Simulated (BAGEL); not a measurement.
# C3H5 (SMILES [CH2]C=C): UHF/3-21G (density fitting with qzvpp-jkfit)

What is the vertical electron affinity of C3H5 at UHF/3-21G (density fitting with qzvpp-jkfit)? 

The calculation is run with BAGEL 1.2.2.

1 further run of the same task is left out (set aside as unsound or not needed).

### 1 The molecule

C3H5: 8 atoms, total charge 0, spin state doublet. As SMILES, `[CH2]C=C`. The shape is that of a PBE0-D4/def2-TZVP optimisation.

Bond lengths: C1–C2 1.378 Å, C2–C3 1.378 Å, C1–H4 1.084 Å, C1–H5 1.082 Å, C2–H6 1.088 Å, C3–H7 1.084 Å, C3–H8 1.082 Å. Angles: C1–C2–C3 124.8°, C1–C2–H6 117.6°, C3–C2–H6 117.6°, C2–C1–H4 120.9°, C2–C1–H5 121.5°, C2–C3–H7 120.9°, C2–C3–H8 121.5°, H4–C1–H5 117.6°, H7–C3–H8 117.6°.

### 2 The energy at UHF/3-21G (density fitting with qzvpp-jkfit)

Contents of hf.json:

```json
{ "bagel": [

{
  "title": "molecule",
  "basis": "3-21g",
  "df_basis": "qzvpp-jkfit",
  "angstrom": "true",
  "geometry": [
    { "atom": "C", "xyz": [   -0.457100,    0.959200,   -0.623300 ] },
    { "atom": "C", "xyz": [    0.342900,    0.233000,    0.231900 ] },
    { "atom": "C", "xyz": [    0.220600,   -1.119900,    0.463300 ] },
    { "atom": "H", "xyz": [   -1.255800,    0.480900,   -1.179400 ] },
    { "atom": "H", "xyz": [   -0.314100,    2.022300,   -0.765500 ] },
    { "atom": "H", "xyz": [    1.128300,    0.766400,    0.762900 ] },
    { "atom": "H", "xyz": [   -0.544000,   -1.703500,   -0.037600 ] },
    { "atom": "H", "xyz": [    0.879200,   -1.638400,    1.147600 ] }
  ]
},
{ "title": "uhf", "nopen": 1 },
{ "title": "print", "file": "orbitals.molden", "orbitals": "true" }

]}
```

On the command line:

```sh
$ BAGEL_NUM_THREADS=1 BAGEL hf.json > hf.out
```

Output:

```text
* using 1 threads per process

  ===============================================================
  ===============================================================

  *** Geometry ***

  { "atom" : "C", "xyz" : [     -0.863794,      1.812625,     -1.177866 ] },
  { "atom" : "C", "xyz" : [      0.647987,      0.440306,      0.438227 ] },
  { "atom" : "C", "xyz" : [      0.416874,     -2.116304,      0.875510 ] },
  { "atom" : "H", "xyz" : [     -2.373118,      0.908769,     -2.228743 ] },
  { "atom" : "H", "xyz" : [     -0.593563,      3.821593,     -1.446585 ] },
  { "atom" : "H", "xyz" : [      2.132178,      1.448286,      1.441672 ] },
  { "atom" : "H", "xyz" : [     -1.028011,     -3.219148,     -0.071054 ] },
  { "atom" : "H", "xyz" : [      1.661447,     -3.096127,      2.168650 ] },

  Number of auxiliary basis functions:      315

  Since a DF basis is specified, we compute 2- and 3-index integrals:
    o Being stored without compression. Storage requirement is 0.003 GB

  Number of basis functions:       37
  Number of electrons      :       23

    * METHOD: MOLECULE                             0.06

  *** Open-shell HF ***

  === Nuclear Repulsion ===
    65.1475971735

      * DIIS with orbital gradients will be used.

  === UHF iteration (3-21g) ===
      0       -115.74832008          0.03992666           0.01
      1       -115.80603836          0.00895140           0.01
      2       -115.81529474          0.00317106           0.01
      3       -115.81848037          0.00076055           0.01
      4       -115.82070312          0.00029953           0.01
      5       -115.82151138          0.00022757           0.01
      6       -115.82241077          0.00007357           0.01
      7       -115.82242432          0.00001863           0.01
      8       -115.82242951          0.00000499           0.01
      9       -115.82243012          0.00000246           0.01
     10       -115.82243037          0.00000070           0.01
     11       -115.82243045          0.00000023           0.01
     12       -115.82243046          0.00000011           0.01
     13       -115.82243046          0.00000002           0.01
     14       -115.82243046          0.00000001           0.01
    * SCF iteration converged.

    * S^2 (UHF) is 0.9647

    * Permanent dipole moment:
           (   -0.009042,    -0.006154,    -0.006139) a.u.

    * METHOD: UHF                                  0.19

    * METHOD: PRINT                                0.00

  ===============================================================
```

Run time: 0.42 s. Hardware: 1 thread of Arm Neoverse V1, shared host.

### 3 The singlet anion, same level

Contents of input.json:

```json
{ "bagel": [

{
  "title": "molecule",
  "basis": "3-21g",
  "df_basis": "qzvpp-jkfit",
  "angstrom": "true",
  "geometry": [
    { "atom": "C", "xyz": [   -0.457100,    0.959200,   -0.623300 ] },
    { "atom": "C", "xyz": [    0.342900,    0.233000,    0.231900 ] },
    { "atom": "C", "xyz": [    0.220600,   -1.119900,    0.463300 ] },
    { "atom": "H", "xyz": [   -1.255800,    0.480900,   -1.179400 ] },
    { "atom": "H", "xyz": [   -0.314100,    2.022300,   -0.765500 ] },
    { "atom": "H", "xyz": [    1.128300,    0.766400,    0.762900 ] },
    { "atom": "H", "xyz": [   -0.544000,   -1.703500,   -0.037600 ] },
    { "atom": "H", "xyz": [    0.879200,   -1.638400,    1.147600 ] }
  ]
},
{ "title": "hf", "charge": -1 },
{ "title": "print", "file": "orbitals.molden", "orbitals": "true" }

]}
```

On the command line:

```sh
$ BAGEL_NUM_THREADS=1 BAGEL input.json > input.out
```

Output:

```text
* using 1 threads per process

  ===============================================================
  ===============================================================

  *** Geometry ***

  { "atom" : "C", "xyz" : [     -0.863794,      1.812625,     -1.177866 ] },
  { "atom" : "C", "xyz" : [      0.647987,      0.440306,      0.438227 ] },
  { "atom" : "C", "xyz" : [      0.416874,     -2.116304,      0.875510 ] },
  { "atom" : "H", "xyz" : [     -2.373118,      0.908769,     -2.228743 ] },
  { "atom" : "H", "xyz" : [     -0.593563,      3.821593,     -1.446585 ] },
  { "atom" : "H", "xyz" : [      2.132178,      1.448286,      1.441672 ] },
  { "atom" : "H", "xyz" : [     -1.028011,     -3.219148,     -0.071054 ] },
  { "atom" : "H", "xyz" : [      1.661447,     -3.096127,      2.168650 ] },

  Number of auxiliary basis functions:      315

  Since a DF basis is specified, we compute 2- and 3-index integrals:
    o Being stored without compression. Storage requirement is 0.003 GB

  Number of basis functions:       37
  Number of electrons      :       23

    * METHOD: MOLECULE                             0.06

  *** RHF ***

  === Nuclear Repulsion ===
    65.1475971735

      * DIIS with orbital gradients will be used.

  === RHF iteration (3-21g) ===
      0       -115.62425576          0.03127684           0.01
      1       -115.72858918          0.00962524           0.01
      2       -115.74227692          0.00202124           0.01
      3       -115.74289393          0.00027489           0.01
      4       -115.74291213          0.00011161           0.01
      5       -115.74291575          0.00003031           0.01
      6       -115.74291597          0.00000457           0.01
      7       -115.74291597          0.00000031           0.01
      8       -115.74291597          0.00000005           0.01
      9       -115.74291597          0.00000001           0.01
    * SCF iteration converged.

    * Permanent dipole moment:
           (   -0.280547,    -0.190774,    -0.189843) a.u.

    * METHOD: HF                                   0.09

    * METHOD: PRINT                                0.00

  ===============================================================
```

It took 0.32 s on 1 thread of Arm Neoverse V1, shared host.

### 4 Outcome

At UHF/3-21G (density fitting with qzvpp-jkfit):

| quantity | value |
| --- | --- |
| doublet C3H5: total energy | -115.82243 Eh |
| doublet C3H5: dipole moment | 0.03 D |
| doublet C3H5: ⟨S²⟩ | 0.965 |
| singlet anion: total energy | -115.74292 Eh |
| singlet anion: HOMO energy | 0.60 eV |
| singlet anion: LUMO energy | 12.87 eV |
| singlet anion: HOMO–LUMO gap (to an unbound level, set by the basis) | 12.27 eV |
| vertical electron affinity (to the singlet anion) | -2.164 eV |

**Reading.** The anion lies 2.16 eV (50 kcal/mol) above the neutral: the electron isn't bound at this level, and such a value depends on the basis. Without diffuse functions anions come out too high. Hartree–Fock misses the correlation that binds many anions. ⟨S²⟩ (doublet C3H5) is 0.96 where a pure doublet has 0.75: the reference is spin-contaminated. The HOMO (singlet anion) lies at positive energy, 0.60 eV: the electron is unbound at this level or held by a compact basis; values depend on the basis.
